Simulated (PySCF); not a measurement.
Multinuclear NMR of C3H3F3

Molfile (atoms numbered from 1):
```
C3H3F3
     RDKit          3D

  9  8  0  0  0  0  0  0  0  0999 V2000
    2.5261   -0.1702   -0.4429 F   0  0  0  0  0  0  0  0  0  0  0  0
    1.2842    0.2731   -0.3398 C   0  0  0  0  0  0  0  0  0  0  0  0
    0.2828   -0.5049    0.0555 C   0  0  0  0  0  0  0  0  0  0  0  0
   -1.1145   -0.0009    0.1735 C   0  0  0  0  0  0  0  0  0  0  0  0
   -1.5693   -0.1804    1.4363 F   0  0  0  0  0  0  0  0  0  0  0  0
   -1.1811    1.3212   -0.1078 F   0  0  0  0  0  0  0  0  0  0  0  0
    1.1761    1.3264   -0.6132 H   0  0  0  0  0  0  0  0  0  0  0  0
    0.4620   -1.5529    0.3082 H   0  0  0  0  0  0  0  0  0  0  0  0
   -1.8116   -0.5258   -0.5056 H   0  0  0  0  0  0  0  0  0  0  0  0
  1  2  1  0
  2  3  2  0
  3  4  1  0
  4  5  1  0
  4  6  1  0
  2  7  1  0
  3  8  1  0
  4  9  1  0
M  END
```

Theory: PBE0-D3(BJ)/def2-SVP geometry, spin–spin couplings from B3LYP/pcJ-1, σ from GIAO-PBE/pcSseg-2, in PySCF 2.14 (non-relativistic, one computed conformer, equivalent nuclei averaged, no solvent model).

What are the 19F shifts?

Results:


```json
{"atoms": "F1", "environment": "vinylic fluorine", "σ (ppm)": "271.6", "δ (ppm)": "-116.7"}
{"atoms": "F5/F6", "environment": "fluorine of a CF2 group", "σ (ppm)": "290.9", "δ (ppm)": "-118.8"}
```

Shieldings were converted by a linear fit to measured shifts: 19F (scatter 2.5 ppm rms, 7.0 ppm with the 2 outliers that the fit left out vs CFCl3, solution or neat liquid, with a term for F on sp3 carbon). Occasional misses reach two or three times the rms, and more in compound classes unlike the fitted ones. Couplings are scaled by factors fitted to measured values: 3J(H,H) × 0.91 (rms 0.4 Hz, 0.5 with 2 outliers), 1J(C,F) × 0.77 (rms 7.3 Hz), 2J(C,F) × 1.09 (rms 1.9 Hz, 5.0 with 1 outliers), 3J(C,F) × 1.48 (rms 1.3 Hz); all others are unscaled and can be 10–30 % off.

Couplings (the largest are listed; each averaged over equivalent pairs): 1J(F1,C2) = -270.3 Hz, 1J(C4,F5) = -233.7 Hz, 2J(F5,F6) = 264.3 Hz, 2J(F1,H7) = 86.4 Hz, 2J(F5,H9) = 64.0 Hz, 2J(C3,F5) = 21.2 Hz, 2J(F1,C3) = 12.1 Hz, 3J(C2,F5) = 22.5 Hz, 3J(F1,C4) = 20.1 Hz, 3J(F1,H8) = 13.5 Hz, 3J(F5,H8) = 13.2 Hz.

On a 400 MHz spectrometer 19F resonates near 376.4 MHz, so 1 ppm is 376.4 Hz.

Wall times with 9 atoms in the input: B3LYP/pcJ-1 indirect spin-spin coupling, 34 s; PBE/pcSseg-2 NMR shielding, 36 s. They ran on one thread of Arm Neoverse V1. This isn't a like-for-like benchmark. The hosts were shared with other jobs.
